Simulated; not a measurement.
`C=CNCF` → `NC/C=C\F`  (isomerisation)

Gas-phase electronic energies from the program, PBE0-D4/def2-TZVP geometries. CCSD(T)/CBS adds triple-zeta CCSD(T) − MP2 to the extrapolated MP2 energy (def2 sets, frozen cores). Functionals use def2-TZVPP. B3LYP here is the variant with VWN-RPA as its local correlation; programs differ in this. Each species was taken in one conformer, which may not be the lowest.

Q: Is it downhill or uphill in electronic energy at CCSD(T)/CBS, and by how much? (An estimate is asked.)

A: The calculation gave: Uphill: ΔE = +17.5 kJ/mol.

Q: What do these levels give: r2SCAN-D4, ωB97M-V, B2PLYP, PBE, PBE0, B3LYP, SCS-MP2/def2-TZVPP, CCSD/def2-TZVPP, CCSD(T)/def2-TZVPP, HF/def2-QZVPP, SCS-MP2/def2-QZVPP, MP2/CBS(def2)? (Estimate.)

A: Computed: r2SCAN-D4 24.7, ωB97M-V 20.2, B2PLYP 22.3, PBE 22.8, PBE0 21.3, B3LYP 23.5, SCS-MP2/def2-TZVPP 18.3, CCSD/def2-TZVPP 16.6, CCSD(T)/def2-TZVPP 17.5, HF/def2-QZVPP 19.2, SCS-MP2/def2-QZVPP 18.1, MP2/CBS(def2) 19.9 kJ/mol.

Largest T1 diagnostic among the species: 0.012.

Wall times of runs on species here (11 atoms): PBE0-D4/def2-TZVPP single point (2 runs), 1.9 to 2.1 s each; CCSD(T)/def2-TZVPP single point (2 runs), 1.9 to 2.2 min each. They ran on 4 threads of Arm Neoverse V2. The hosts were shared, and the program was a development build.
